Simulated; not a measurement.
Input (PBE0/def2-TZVP):

Input:
```yaml
crystal:
  periodic: [false, false, false]
  atoms:
    - {symbol: C, position_ang: [0.00730251, 0.72966621, -0.37549954]}
    - {symbol: O, position_ang: [-0.00620752, 0.00386987, 0.85399563]}
    - {symbol: C, position_ang: [-0.00189134, -0.73303962, -0.36893813]}
    - {symbol: H, position_ang: [0.93061888, 1.25872279, -0.59031757]}
    - {symbol: H, position_ang: [-0.90609301, 1.27020733, -0.60372030]}
    - {symbol: H, position_ang: [-0.92202229, -1.26408205, -0.59235198]}
    - {symbol: H, position_ang: [0.91468960, -1.27556659, -0.57894924]}
basis:
  gaussian:
    orbitals: def2-TZVP
hamiltonian:
  xc: {name: PBE0}
relax: {f_tol: 0.003, max_steps: 100}
```

End of the output:

```
mean field -4181.69353577 eV, -153.6744029858 hartree, gradient 2.7e-5 eV, S^2 0.000000; 0 other end points of the search recorded, 0 dependent functions left out
the calculation of the forces begins
reference -4181.69355899 eV, -153.6744038393 hartree; 12, 12 occupied and 105, 105 virtual orbitals, 687 factors
relax step   2: F+E_penalty+E_count = -4181.69353577 eV  Δ(F+E_penalty+E_count) = -3.454e-3 eV  max|allowed force component| = 3.086e-1 eV/Å  Δτ_max = 0.0052 Å  (31 SCF iters, accepted)
these checks for a lower state are left out or cut short: starts, cluster_reference, orbital_swaps, neighbouring_geometries, increment
integrals: 0.03 GiB planned
687 factors; their error is unknown
mean field: 0.33 GiB planned
mean field evaluation 32: about -4181.6948 eV, gradient 2.6e-5 eV
mean field -4181.69476014 eV, -153.6744479808 hartree, gradient 2.6e-5 eV, S^2 0.000000; 0 other end points of the search recorded, 0 dependent functions left out
the calculation of the forces begins
reference -4181.69478342 eV, -153.6744488362 hartree; 12, 12 occupied and 105, 105 virtual orbitals, 687 factors
relax step   3: F+E_penalty+E_count = -4181.69476014 eV  Δ(F+E_penalty+E_count) = -1.224e-3 eV  max|allowed force component| = 1.443e-2 eV/Å  Δτ_max = 0.0045 Å  (30 SCF iters, accepted)
these checks for a lower state are left out or cut short: starts, cluster_reference, orbital_swaps, neighbouring_geometries, increment
integrals: 0.03 GiB planned
687 factors; their error is unknown
mean field: 0.33 GiB planned
mean field -4181.69478379 eV, -153.6744488496 hartree, gradient 2.6e-5 eV, S^2 0.000000; 0 other end points of the search recorded, 0 dependent functions left out
the calculation of the forces begins
reference -4181.69480707 eV, -153.6744497052 hartree; 12, 12 occupied and 105, 105 virtual orbitals, 687 factors
relax step   4: F+E_penalty+E_count = -4181.69478379 eV  Δ(F+E_penalty+E_count) = -2.364e-5 eV  max|allowed force component| = 4.518e-3 eV/Å  Δτ_max = 0.0007 Å  (31 SCF iters, accepted)
these checks for a lower state are left out or cut short: starts, cluster_reference, orbital_swaps, neighbouring_geometries, increment
integrals: 0.03 GiB planned
687 factors; their error is unknown
mean field: 0.33 GiB planned
mean field -4181.69478687 eV, -153.6744489628 hartree, gradient 2.6e-5 eV, S^2 0.000000; 0 other end points of the search recorded, 0 dependent functions left out
the calculation of the forces begins
reference -4181.69481015 eV, -153.6744498185 hartree; 12, 12 occupied and 105, 105 virtual orbitals, 687 factors
relax step   5: F+E_penalty+E_count = -4181.69478687 eV  Δ(F+E_penalty+E_count) = -3.080e-6 eV  max|allowed force component| = 2.032e-3 eV/Å  Δτ_max = 0.0004 Å  (31 SCF iters, accepted)
integrals: 0.03 GiB planned
687 factors; their error is unknown
mean field: 0.33 GiB planned
mean field evaluation 64: about -4181.6948 eV, gradient 2.7e-3 eV
mean field -4181.69478687 eV, -153.6744489628 hartree, gradient 2.6e-5 eV, S^2 0.000000; 1 other end points of the search recorded, 0 dependent functions left out
the calculation of the forces begins
reference -4181.69481015 eV, -153.6744498185 hartree; 12, 12 occupied and 105, 105 virtual orbitals, 687 factors
Total energy: -4181.69481015 eV, -153.6744498185 hartree
Atom 0 at     0.007265     0.727287    -0.372397 Å, force     0.000017     0.000830    -0.001609 eV/Å
Atom 1 at    -0.006137     0.003826     0.844259 Å, force     0.000008    -0.000005    -0.001032 eV/Å
Atom 2 at    -0.001899    -0.730632    -0.365857 Å, force     0.000006    -0.000844    -0.001602 eV/Å
Atom 3 at     0.932208     1.255680    -0.589404 Å, force    -0.002032    -0.000786     0.001050 eV/Å
Atom 4 at    -0.907733     1.267185    -0.602830 Å, force     0.002006    -0.000811     0.001079 eV/Å
Atom 5 at    -0.923624    -1.261031    -0.591489 Å, force     0.002017     0.000796     0.001072 eV/Å
Atom 6 at     0.916317    -1.272536    -0.578063 Å, force    -0.002022     0.000821     0.001042 eV/Å
Dipole moment:     0.002795    -0.001742    -0.384494 e Å
```
